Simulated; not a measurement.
A made-up structure of C₂HOS, doublet:

C1  (0.402, 1.417, -0.155)
C2  (0.189, 0.117, 0.156)
S3  (-0.008, -1.684, 0.695)
O4  (-1.163, -2.413, -0.256)
H5  (0.580, 2.563, -0.440)
(Å)

It is relaxed with PBE-D4/def2-SVP and then PBE0-D4/def2-TZVP. Atoms count as bonded within 1.22 times the sum of their covalent radii (H–H: 0.88 Å). The end point is not checked to be a true minimum.

Task: Does its bonding change? (Judge from chemistry; the calculation decides.)

Result: Computed: No: no bond forms or breaks.

Where it ends: The first stage lowers the energy by 1.35 eV in 6 steps. It ends as C₂HOS ([CH][C][S][O]):
C1  (0.358, 1.265, -0.139)
C2  (0.168, 0.105, 0.139)
S3  (-0.007, -1.503, 0.620)
O4  (-1.038, -2.155, -0.228)
H5  (0.518, 2.288, -0.392)
(Å)

Labels in which every atom is bracketed show which atoms are joined, not bond orders.

For scale, one of the runs: PBE0-D4/def2-TZVP relaxation, 136 basis functions, launched by `dft run in.yaml --threads 2 --pin off --events-out ev --progress --plain --max-ram 4352MiB`. Hardware: 2 CPU threads of an Arm Neoverse V2, shared host. Wall time about 21 s.
